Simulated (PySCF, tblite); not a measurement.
# C2H4: fragmentation of the cation, part 3 of 4

tblite 0.8.0 and PySCF 2.14.0. Atoms count from 0. Earlier steps stand in the parts before.

### Step 24. Fragmentation of the cation: PBE0-D3(BJ)/def2-TZVP

This step combines the energies above: geometries from PBE0-D3(BJ)/def2-SVP, zero-point and thermal terms from PBE0-D3(BJ)/def2-SVP.

What the job is given:

```
{"job": {"kind": "ms", "cap": 5, "geom": {"xc": "PBE0", "basis": "def2-SVP", "d3": "d3bj", "grid": 1}, "hess": 1, "level": {"xc": "PBE0", "basis": "def2-TZVP", "d3": "d3bj"}}, "charge": 0, "multiplicity": 1}
C     -0.663145    -0.037698    -0.013767
C      0.665256     0.038829    -0.000570
H     -1.291271     0.847252     0.127173
H     -1.182607    -0.988777    -0.165921
H      1.293400    -0.846115    -0.141471
H      1.184698     0.989911     0.151626
```

Output (the driver's rows laid out field by field):

```text
fragmentation thresholds of the radical cation, PBE0-D3(BJ)/def2-TZVP // PBE0-D3(BJ)/def2-SVP

row 1
  mz                      27
  route                   bond cut
  ion                     formula C2H3, charge 1, multiplicity 1, smiles [CH+]=C, kept yes, pieces 1, point_group C2v
  lost                    formula H, charge 0, multiplicity 2, smiles [H], kept yes, pieces 1
  threshold_ev            13.2511
  electronic_ev           13.6996
  enthalpy                1286.15

row 2
  mz                      26
  route                   H2 lost
  ion                     formula C2H2, charge 1, multiplicity 2, smiles [C+]=C, kept yes, pieces 1, point_group C2v
  lost                    formula H2, charge 0, multiplicity 1, smiles [H][H], kept yes, pieces 1, point_group Dinfh
  threshold_ev            14.9512
  electronic_ev           15.4597
  enthalpy                1452.29
```

It took 53 s on 1 thread of Arm Neoverse V1, shared host.

From this job:

```
            quantity     value
 vertical ionisation  10.47 eV
adiabatic ionisation  10.20 eV
```

Thresholds above the neutral molecule, for the routes that were computed (an m/z can be reached lower by another route):

```csv
m/z,ion,lost,route,eV
27,[CH+]=C,[H],bond cut,13.25
26,[C+]=C,[H][H],H2 lost,14.95
```

### Step 25. Single point (C₂H₄): wavefunction

Geometry: PBE0-D3(BJ)/def2-SVP.

What the job is given:

```
{"job": {"kind": "sp", "xc": "CCSD(T)", "basis": "ma-def2-TZVP", "grid": 2}, "charge": 0, "multiplicity": 1}
C     -0.663145    -0.037698    -0.013767
C      0.665256     0.038829    -0.000570
H     -1.291271     0.847252     0.127173
H     -1.182607    -0.988777    -0.165921
H      1.293400    -0.846115    -0.141471
H      1.184698     0.989911     0.151626
```

With the program's defaults for keys left out, this is: wavefunction single point, frozen core, gas phase.

The program printed:

```text
final grid: 43904 points
cycle   1  E = -78.0432550608  dE =  8.600e-02  |g| = 2.318e-01  |ddm| = 1.473e+00
cycle   2  E = -78.0626438166  dE = -1.939e-02  |g| = 6.014e-02  |ddm| = 1.954e-01
cycle   3  E = -78.0641674279  dE = -1.524e-03  |g| = 1.319e-02  |ddm| = 6.652e-02
cycle   4  E = -78.0642235601  dE = -5.613e-05  |g| = 2.615e-03  |ddm| = 1.136e-02
cycle   5  E = -78.0642272628  dE = -3.703e-06  |g| = 6.645e-04  |ddm| = 2.871e-03
cycle   6  E = -78.0642275965  dE = -3.336e-07  |g| = 1.545e-04  |ddm| = 1.021e-03
cycle   7  E = -78.0642276197  dE = -2.322e-08  |g| = 1.427e-05  |ddm| = 2.925e-04
cycle   8  E = -78.0642276198  dE = -1.554e-10  |g| = 1.946e-06  |ddm| = 3.918e-05
converged SCF energy = -78.0642276198
E(HF, exact integrals) = -78.0642500558
E(MP2) = -78.3887529775
E(CCSD) = -78.4150712419
E(CCSD(T)) = -78.4294957261
T1 diagnostic = 0.0112
```

Run time: 13 s. Hardware: 1 thread of Arm Neoverse V1, shared host; peak memory 0.6 GiB.

### Step 26. Single point (C2H4+ (doublet)): wavefunction

Geometry: PBE0-D3(BJ)/def2-SVP, that of another charge or spin state.

Settings changed since step 25:

```diff
@@ -1,2 +1,2 @@
-{"job": {"kind": "sp", "xc": "CCSD(T)", "basis": "ma-def2-TZVP", "grid": 2}, "charge": 0, "multiplicity": 1}
+{"job": {"kind": "sp", "xc": "CCSD(T)", "basis": "ma-def2-TZVP", "grid": 2}, "charge": 1, "multiplicity": 2}
 C     -0.663145    -0.037698    -0.013767
```

Level: wavefunction single point, frozen core, gas phase.

The program printed:

```text
final grid: 43904 points
cycle   1  E = -77.7320283334  dE = -4.602e-02  |g| = 9.784e-02  |ddm| = 2.421e-01
cycle   2  E = -77.7359493132  dE = -3.921e-03  |g| = 2.615e-02  |ddm| = 8.006e-02
cycle   3  E = -77.7363231427  dE = -3.738e-04  |g| = 5.772e-03  |ddm| = 1.856e-02
cycle   4  E = -77.7363635014  dE = -4.036e-05  |g| = 1.976e-03  |ddm| = 9.017e-03
cycle   5  E = -77.7363706716  dE = -7.170e-06  |g| = 5.525e-04  |ddm| = 3.764e-03
cycle   6  E = -77.7363712709  dE = -5.993e-07  |g| = 6.429e-05  |ddm| = 1.204e-03
cycle   7  E = -77.7363712775  dE = -6.574e-09  |g| = 9.715e-06  |ddm| = 1.785e-04
converged SCF energy = -77.7363712775
E(HF, exact integrals) = -77.7363778250
E(MP2) = -77.9973748642
E(CCSD) = -78.0303456418
E(CCSD(T)) = -78.0389610062
T1 diagnostic = 0.0104
```

Run time: 60 s. Hardware: 1 thread of Arm Neoverse V1, shared host; peak memory 3.4 GiB.

### Step 27. Single point (C2H4): wavefunction

Geometry: PBE0-D3(BJ)/def2-SVP, that of another charge or spin state.

What the job is given:

```
{"job": {"kind": "sp", "xc": "CCSD(T)", "basis": "ma-def2-TZVP", "grid": 2}, "charge": 0, "multiplicity": 1}
C     -0.692562    -0.038658    -0.021717
C      0.696469     0.041096    -0.007143
H     -1.315837     0.789835     0.351288
H     -1.209169    -0.932810    -0.405884
H      1.319362    -0.863365     0.081975
H      1.213520     1.010951    -0.084894
```

Level: wavefunction single point, frozen core, gas phase.

The program printed:

```text
final grid: 43904 points
cycle   1  E = -78.0177011194  dE = -2.759e-02  |g| = 2.324e-01  |ddm| = 1.471e+00
cycle   2  E = -78.0379180327  dE = -2.022e-02  |g| = 6.489e-02  |ddm| = 1.954e-01
cycle   3  E = -78.0395953186  dE = -1.677e-03  |g| = 2.030e-02  |ddm| = 6.962e-02
cycle   4  E = -78.0397281084  dE = -1.328e-04  |g| = 2.713e-03  |ddm| = 1.715e-02
cycle   5  E = -78.0397335641  dE = -5.456e-06  |g| = 8.088e-04  |ddm| = 4.238e-03
cycle   6  E = -78.0397341417  dE = -5.776e-07  |g| = 1.944e-04  |ddm| = 1.326e-03
cycle   7  E = -78.0397341798  dE = -3.815e-08  |g| = 1.696e-05  |ddm| = 3.977e-04
cycle   8  E = -78.0397341801  dE = -2.162e-10  |g| = 2.595e-06  |ddm| = 7.207e-05
converged SCF energy = -78.0397341801
E(HF, exact integrals) = -78.0397542423
E(MP2) = -78.3689724500
E(CCSD) = -78.3956133257
E(CCSD(T)) = -78.4113569140
T1 diagnostic = 0.0129
```

It took 13 s on 1 thread of Arm Neoverse V1, shared host; peak memory 0.68 GiB.

### Step 28. Single point (C2H4+ (doublet), [CH2][CH2+]): wavefunction

Geometry: PBE0-D3(BJ)/def2-SVP.

Settings changed since step 27:

```diff
@@ -1,2 +1,2 @@
-{"job": {"kind": "sp", "xc": "CCSD(T)", "basis": "ma-def2-TZVP", "grid": 2}, "charge": 0, "multiplicity": 1}
+{"job": {"kind": "sp", "xc": "CCSD(T)", "basis": "ma-def2-TZVP", "grid": 2}, "charge": 1, "multiplicity": 2}
 C     -0.692562    -0.038658    -0.021717
```

With the program's defaults for keys left out, this is: wavefunction single point, frozen core, gas phase.

The program printed:

```text
final grid: 43904 points
cycle   1  E = -77.7330713540  dE = -4.236e-02  |g| = 9.243e-02  |ddm| = 2.340e-01
cycle   2  E = -77.7369497211  dE = -3.878e-03  |g| = 2.594e-02  |ddm| = 7.452e-02
cycle   3  E = -77.7373752068  dE = -4.255e-04  |g| = 7.526e-03  |ddm| = 1.828e-02
cycle   4  E = -77.7374658386  dE = -9.063e-05  |g| = 2.459e-03  |ddm| = 1.117e-02
cycle   5  E = -77.7374782087  dE = -1.237e-05  |g| = 6.992e-04  |ddm| = 4.739e-03
cycle   6  E = -77.7374791929  dE = -9.842e-07  |g| = 1.449e-04  |ddm| = 1.452e-03
cycle   7  E = -77.7374792331  dE = -4.024e-08  |g| = 4.142e-05  |ddm| = 2.961e-04
cycle   8  E = -77.7374792368  dE = -3.633e-09  |g| = 1.002e-05  |ddm| = 7.021e-05
converged SCF energy = -77.7374792368
E(HF, exact integrals) = -77.7374863876
E(MP2) = -78.0028243506
E(CCSD) = -78.0361605413
E(CCSD(T)) = -78.0458397538
T1 diagnostic = 0.0235
```

It took 69 s on 1 thread of Arm Neoverse V1, shared host; peak memory 3.4 GiB.

### Step 29. Single point (C₂H₃+): wavefunction

Geometry: PBE0-D3(BJ)/def2-SVP.

What the job is given:

```
{"job": {"kind": "sp", "xc": "CCSD(T)", "basis": "ma-def2-TZVP", "grid": 2}, "charge": 1, "multiplicity": 1}
C     -0.472970    -0.399103    -0.072045
C      0.729816    -0.021963    -0.021533
H     -1.516524    -0.726401    -0.116744
H      1.566914    -0.742350    -0.157428
H      0.995741     1.042893     0.161085
```

Level: wavefunction single point, frozen core, gas phase.

The program printed:

```text
final grid: 38536 points
cycle   1  E = -77.0379278994  dE =  4.895e-01  |g| = 4.329e-01  |ddm| = 1.458e+00
cycle   2  E = -77.1038801847  dE = -6.595e-02  |g| = 1.814e-01  |ddm| = 4.003e-01
cycle   3  E = -77.1132956377  dE = -9.415e-03  |g| = 5.429e-02  |ddm| = 1.508e-01
cycle   4  E = -77.1151030951  dE = -1.807e-03  |g| = 2.572e-02  |ddm| = 5.869e-02
cycle   5  E = -77.1154998388  dE = -3.967e-04  |g| = 1.007e-02  |ddm| = 2.087e-02
cycle   6  E = -77.1156428579  dE = -1.430e-04  |g| = 2.996e-03  |ddm| = 1.809e-02
cycle   7  E = -77.1156512742  dE = -8.416e-06  |g| = 3.630e-04  |ddm| = 5.479e-03
cycle   8  E = -77.1156513356  dE = -6.140e-08  |g| = 7.691e-05  |ddm| = 5.478e-04
cycle   9  E = -77.1156513387  dE = -3.148e-09  |g| = 1.230e-05  |ddm| = 1.422e-04
converged SCF energy = -77.1156513387
E(HF, exact integrals) = -77.1156687505
E(MP2) = -77.3880622838
E(CCSD) = -77.4164928407
E(CCSD(T)) = -77.4296932813
T1 diagnostic = 0.0264
```

Run time: 8.2 s. Hardware: 1 thread of Arm Neoverse V1, shared host; peak memory 0.62 GiB.

### Step 30. Single point (C2H2+ (doublet)): wavefunction

Geometry: PBE0-D3(BJ)/def2-SVP.

What the job is given:

```
{"job": {"kind": "sp", "xc": "CCSD(T)", "basis": "ma-def2-TZVP", "grid": 2}, "charge": 1, "multiplicity": 2}
C     -0.600773    -0.041931    -0.023245
C      0.668357     0.040616    -0.011851
H      1.278906    -0.883407    -0.145908
H      1.150672     1.036347     0.131418
```

With the program's defaults for keys left out, this is: wavefunction single point, frozen core, gas phase.

The program printed:

```text
final grid: 33160 points
cycle   1  E = -76.2980645085  dE =  5.347e-01  |g| = 3.492e-01  |ddm| = 9.759e-01
cycle   2  E = -76.3968452079  dE = -9.878e-02  |g| = 1.414e-01  |ddm| = 4.069e-01
cycle   3  E = -76.4124094084  dE = -1.556e-02  |g| = 5.984e-02  |ddm| = 1.240e-01
cycle   4  E = -76.4183276206  dE = -5.918e-03  |g| = 3.605e-02  |ddm| = 7.889e-02
cycle   5  E = -76.4206228731  dE = -2.295e-03  |g| = 2.245e-02  |ddm| = 3.826e-02
cycle   6  E = -76.4224592549  dE = -1.836e-03  |g| = 1.647e-02  |ddm| = 4.419e-02
cycle   7  E = -76.4238867653  dE = -1.428e-03  |g| = 1.329e-02  |ddm| = 4.389e-02
cycle   8  E = -76.4258062642  dE = -1.919e-03  |g| = 6.447e-03  |ddm| = 8.593e-02
cycle   9  E = -76.4261380703  dE = -3.318e-04  |g| = 1.678e-03  |ddm| = 5.002e-02
cycle  10  E = -76.4261371932  dE =  8.771e-07  |g| = 9.487e-04  |ddm| = 8.886e-03
cycle  11  E = -76.4261406030  dE = -3.410e-06  |g| = 6.610e-04  |ddm| = 9.647e-03
cycle  12  E = -76.4261428586  dE = -2.256e-06  |g| = 2.139e-04  |ddm| = 4.754e-03
cycle  13  E = -76.4261430568  dE = -1.982e-07  |g| = 5.878e-05  |ddm| = 8.667e-04
cycle  14  E = -76.4261430700  dE = -1.318e-08  |g| = 2.140e-05  |ddm| = 2.984e-04
cycle  15  E = -76.4261430720  dE = -2.047e-09  |g| = 1.158e-05  |ddm| = 1.309e-04
converged SCF energy = -76.4261430720
E(HF, exact integrals) = -76.4261693370
E(MP2) = -76.6515918995
E(CCSD) = -76.6877629586
E(CCSD(T)) = -76.7006137801
T1 diagnostic = 0.0760
```

Wall time 36 s (1 thread of Arm Neoverse V1, shared host); peak memory 2.1 GiB.

### Step 31. Single point (H2): wavefunction

Geometry: PBE0-D3(BJ)/def2-SVP.

What the job is given:

```
{"job": {"kind": "sp", "xc": "CCSD(T)", "basis": "ma-def2-TZVP", "grid": 2}, "charge": 0, "multiplicity": 1}
H     -0.098584     0.061242    -0.000943
H      0.104098    -0.058706     0.722646
```

Method: wavefunction single point, frozen core, gas phase.

The program printed:

```text
final grid: 10744 points
cycle   1  E = -1.1311886736  dE = -3.213e-01  |g| = 4.417e-02  |ddm| = 4.609e-01
cycle   2  E = -1.1320830415  dE = -8.944e-04  |g| = 6.878e-03  |ddm| = 3.531e-02
cycle   3  E = -1.1321125023  dE = -2.946e-05  |g| = 7.058e-04  |ddm| = 9.462e-03
cycle   4  E = -1.1321127656  dE = -2.633e-07  |g| = 1.391e-05  |ddm| = 1.192e-03
cycle   5  E = -1.1321127657  dE = -4.487e-11  |g| = 5.189e-07  |ddm| = 7.200e-06
converged SCF energy = -1.1321127657
E(HF, exact integrals) = -1.1321038855
E(MP2) = -1.1599314649
E(CCSD) = -1.1680470112
E(CCSD(T)) = -1.1680470112
T1 diagnostic = 0.0062
```

Wall time 0.08 s (1 thread of Arm Neoverse V1, shared host).

### Step 32. Fragmentation of the cation: CCSD(T)/ma-def2-TZVP

This step combines the energies above: geometries from PBE0-D3(BJ)/def2-SVP, zero-point and thermal terms from PBE0-D3(BJ)/def2-SVP.

What the job is given:

```
{"job": {"kind": "ms", "cap": 5, "geom": {"xc": "PBE0", "basis": "def2-SVP", "d3": "d3bj", "grid": 1}, "hess": 1, "level": {"xc": "CCSD(T)", "basis": "ma-def2-TZVP"}}, "charge": 0, "multiplicity": 1}
C     -0.663145    -0.037698    -0.013767
C      0.665256     0.038829    -0.000570
H     -1.291271     0.847252     0.127173
H     -1.182607    -0.988777    -0.165921
H      1.293400    -0.846115    -0.141471
H      1.184698     0.989911     0.151626
```

Output (the driver's rows laid out field by field):

```text
fragmentation thresholds of the radical cation, CCSD(T)/ma-def2-TZVP // PBE0-D3(BJ)/def2-SVP

row 1
  mz                      27
  route                   bond cut
  ion                     formula C2H3, charge 1, multiplicity 1, smiles [CH+]=C, kept yes, pieces 1, point_group C2v
  lost                    formula H, charge 0, multiplicity 2, smiles [H], kept yes, pieces 1
  threshold_ev            13.157
  electronic_ev           13.6055
  enthalpy                1277.07

row 2
  mz                      26
  route                   H2 lost
  ion                     formula C2H2, charge 1, multiplicity 2, smiles [C+]=C, kept yes, pieces 1, point_group C2v
  lost                    formula H2, charge 0, multiplicity 1, smiles [H][H], kept yes, pieces 1, point_group Dinfh
  threshold_ev            14.7526
  electronic_ev           15.2611
  enthalpy                1433.13
  flags                   spin_contaminated
```

Run time: 3.3 min. Hardware: 1 thread of Arm Neoverse V1, shared host.

Some single points behind these values are not shown above.

In short:

| quantity | value |
| --- | --- |
| vertical ionisation | 10.63 eV |
| adiabatic ionisation | 10.37 eV |

Thresholds above the neutral molecule, for the routes that were computed (an m/z can be reached lower by another route):

| m/z | ion | lost | route | eV |
| --- | --- | --- | --- | --- |
| 27 | [CH+]=C | [H] | bond cut | 13.16 |
| 26 | [C+]=C | [H][H] | H2 lost | 14.75 |

### Step 33. Single point (C₂H₄): wavefunction

Geometry: PBE0-D3(BJ)/def2-SVP.

What the job is given:

```
{"job": {"kind": "sp", "xc": "MP2", "basis": "ma-def2-TZVP", "grid": 2}, "charge": 0, "multiplicity": 1}
C     -0.663145    -0.037698    -0.013767
C      0.665256     0.038829    -0.000570
H     -1.291271     0.847252     0.127173
H     -1.182607    -0.988777    -0.165921
H      1.293400    -0.846115    -0.141471
H      1.184698     0.989911     0.151626
```

Level: wavefunction single point, frozen core, gas phase.

The program printed:

```text
final grid: 43904 points
cycle   1  E = -78.0432550608  dE =  8.600e-02  |g| = 2.318e-01  |ddm| = 1.473e+00
cycle   2  E = -78.0626438166  dE = -1.939e-02  |g| = 6.014e-02  |ddm| = 1.954e-01
cycle   3  E = -78.0641674279  dE = -1.524e-03  |g| = 1.319e-02  |ddm| = 6.652e-02
cycle   4  E = -78.0642235601  dE = -5.613e-05  |g| = 2.615e-03  |ddm| = 1.136e-02
cycle   5  E = -78.0642272628  dE = -3.703e-06  |g| = 6.645e-04  |ddm| = 2.871e-03
cycle   6  E = -78.0642275965  dE = -3.336e-07  |g| = 1.545e-04  |ddm| = 1.021e-03
cycle   7  E = -78.0642276197  dE = -2.322e-08  |g| = 1.427e-05  |ddm| = 2.925e-04
cycle   8  E = -78.0642276198  dE = -1.554e-10  |g| = 1.946e-06  |ddm| = 3.918e-05
converged SCF energy = -78.0642276198
E(HF, exact integrals) = -78.0642500558
E(MP2) = -78.3887528500
```

It took 1 s on 1 thread of Arm Neoverse V1, shared host.

### Step 34. Single point (C₂H₄+ (doublet)): wavefunction

Geometry: PBE0-D3(BJ)/def2-SVP, that of another charge or spin state.

Settings changed since step 33:

```diff
@@ -1,2 +1,2 @@
-{"job": {"kind": "sp", "xc": "MP2", "basis": "ma-def2-TZVP", "grid": 2}, "charge": 0, "multiplicity": 1}
+{"job": {"kind": "sp", "xc": "MP2", "basis": "ma-def2-TZVP", "grid": 2}, "charge": 1, "multiplicity": 2}
 C     -0.663145    -0.037698    -0.013767
```

With the program's defaults for keys left out, this is: wavefunction single point, frozen core, gas phase.

The program printed:

```text
final grid: 43904 points
cycle   1  E = -77.7320283334  dE = -4.602e-02  |g| = 9.784e-02  |ddm| = 2.421e-01
cycle   2  E = -77.7359493132  dE = -3.921e-03  |g| = 2.615e-02  |ddm| = 8.006e-02
cycle   3  E = -77.7363231427  dE = -3.738e-04  |g| = 5.772e-03  |ddm| = 1.856e-02
cycle   4  E = -77.7363635014  dE = -4.036e-05  |g| = 1.976e-03  |ddm| = 9.017e-03
cycle   5  E = -77.7363706716  dE = -7.170e-06  |g| = 5.525e-04  |ddm| = 3.764e-03
cycle   6  E = -77.7363712709  dE = -5.993e-07  |g| = 6.429e-05  |ddm| = 1.204e-03
cycle   7  E = -77.7363712775  dE = -6.574e-09  |g| = 9.715e-06  |ddm| = 1.785e-04
converged SCF energy = -77.7363712775
E(HF, exact integrals) = -77.7363778250
E(MP2) = -77.9973748730
```

It took 1.8 s on 1 thread of Arm Neoverse V1, shared host.

### Step 35. Single point (C2H4): wavefunction

Geometry: PBE0-D3(BJ)/def2-SVP, that of another charge or spin state.

What the job is given:

```
{"job": {"kind": "sp", "xc": "MP2", "basis": "ma-def2-TZVP", "grid": 2}, "charge": 0, "multiplicity": 1}
C     -0.692562    -0.038658    -0.021717
C      0.696469     0.041096    -0.007143
H     -1.315837     0.789835     0.351288
H     -1.209169    -0.932810    -0.405884
H      1.319362    -0.863365     0.081975
H      1.213520     1.010951    -0.084894
```

Method: wavefunction single point, frozen core, gas phase.

The program printed:

```text
final grid: 43904 points
cycle   1  E = -78.0177011194  dE = -2.759e-02  |g| = 2.324e-01  |ddm| = 1.471e+00
cycle   2  E = -78.0379180327  dE = -2.022e-02  |g| = 6.489e-02  |ddm| = 1.954e-01
cycle   3  E = -78.0395953186  dE = -1.677e-03  |g| = 2.030e-02  |ddm| = 6.962e-02
cycle   4  E = -78.0397281084  dE = -1.328e-04  |g| = 2.713e-03  |ddm| = 1.715e-02
cycle   5  E = -78.0397335641  dE = -5.456e-06  |g| = 8.088e-04  |ddm| = 4.238e-03
cycle   6  E = -78.0397341417  dE = -5.776e-07  |g| = 1.944e-04  |ddm| = 1.326e-03
cycle   7  E = -78.0397341798  dE = -3.815e-08  |g| = 1.696e-05  |ddm| = 3.977e-04
cycle   8  E = -78.0397341801  dE = -2.162e-10  |g| = 2.595e-06  |ddm| = 7.207e-05
converged SCF energy = -78.0397341801
E(HF, exact integrals) = -78.0397542423
E(MP2) = -78.3689723338
```

It took 1 s on 1 thread of Arm Neoverse V1, shared host.

### Step 36. Single point (C2H4+ (doublet), [CH2][CH2+]): wavefunction

Geometry: PBE0-D3(BJ)/def2-SVP.

Settings changed since step 35:

```diff
@@ -1,2 +1,2 @@
-{"job": {"kind": "sp", "xc": "MP2", "basis": "ma-def2-TZVP", "grid": 2}, "charge": 0, "multiplicity": 1}
+{"job": {"kind": "sp", "xc": "MP2", "basis": "ma-def2-TZVP", "grid": 2}, "charge": 1, "multiplicity": 2}
 C     -0.692562    -0.038658    -0.021717
```

Method: wavefunction single point, frozen core, gas phase.

The program printed:

```text
final grid: 43904 points
cycle   1  E = -77.7330713540  dE = -4.236e-02  |g| = 9.243e-02  |ddm| = 2.340e-01
cycle   2  E = -77.7369497211  dE = -3.878e-03  |g| = 2.594e-02  |ddm| = 7.452e-02
cycle   3  E = -77.7373752068  dE = -4.255e-04  |g| = 7.526e-03  |ddm| = 1.828e-02
cycle   4  E = -77.7374658386  dE = -9.063e-05  |g| = 2.459e-03  |ddm| = 1.117e-02
cycle   5  E = -77.7374782087  dE = -1.237e-05  |g| = 6.992e-04  |ddm| = 4.739e-03
cycle   6  E = -77.7374791929  dE = -9.842e-07  |g| = 1.449e-04  |ddm| = 1.452e-03
cycle   7  E = -77.7374792331  dE = -4.024e-08  |g| = 4.142e-05  |ddm| = 2.961e-04
cycle   8  E = -77.7374792368  dE = -3.633e-09  |g| = 1.002e-05  |ddm| = 7.021e-05
converged SCF energy = -77.7374792368
E(HF, exact integrals) = -77.7374863876
E(MP2) = -78.0028243561
```

Run time: 1.8 s. Hardware: 1 thread of Arm Neoverse V1, shared host.

### Step 37. Single point (C2H3+): wavefunction

Geometry: PBE0-D3(BJ)/def2-SVP.

What the job is given:

```
{"job": {"kind": "sp", "xc": "MP2", "basis": "ma-def2-TZVP", "grid": 2}, "charge": 1, "multiplicity": 1}
C     -0.472970    -0.399103    -0.072045
C      0.729816    -0.021963    -0.021533
H     -1.516524    -0.726401    -0.116744
H      1.566914    -0.742350    -0.157428
H      0.995741     1.042893     0.161085
```

With the program's defaults for keys left out, this is: wavefunction single point, frozen core, gas phase.

The program printed:

```text
final grid: 38536 points
cycle   1  E = -77.0379278994  dE =  4.895e-01  |g| = 4.329e-01  |ddm| = 1.458e+00
cycle   2  E = -77.1038801847  dE = -6.595e-02  |g| = 1.814e-01  |ddm| = 4.003e-01
cycle   3  E = -77.1132956377  dE = -9.415e-03  |g| = 5.429e-02  |ddm| = 1.508e-01
cycle   4  E = -77.1151030951  dE = -1.807e-03  |g| = 2.572e-02  |ddm| = 5.869e-02
cycle   5  E = -77.1154998388  dE = -3.967e-04  |g| = 1.007e-02  |ddm| = 2.087e-02
cycle   6  E = -77.1156428579  dE = -1.430e-04  |g| = 2.996e-03  |ddm| = 1.809e-02
cycle   7  E = -77.1156512742  dE = -8.416e-06  |g| = 3.630e-04  |ddm| = 5.479e-03
cycle   8  E = -77.1156513356  dE = -6.140e-08  |g| = 7.691e-05  |ddm| = 5.478e-04
cycle   9  E = -77.1156513387  dE = -3.148e-09  |g| = 1.230e-05  |ddm| = 1.422e-04
converged SCF energy = -77.1156513387
E(HF, exact integrals) = -77.1156687505
E(MP2) = -77.3880623165
```

Wall time 0.87 s (1 thread of Arm Neoverse V1, shared host).

(Part 3 of 4 ends here.)
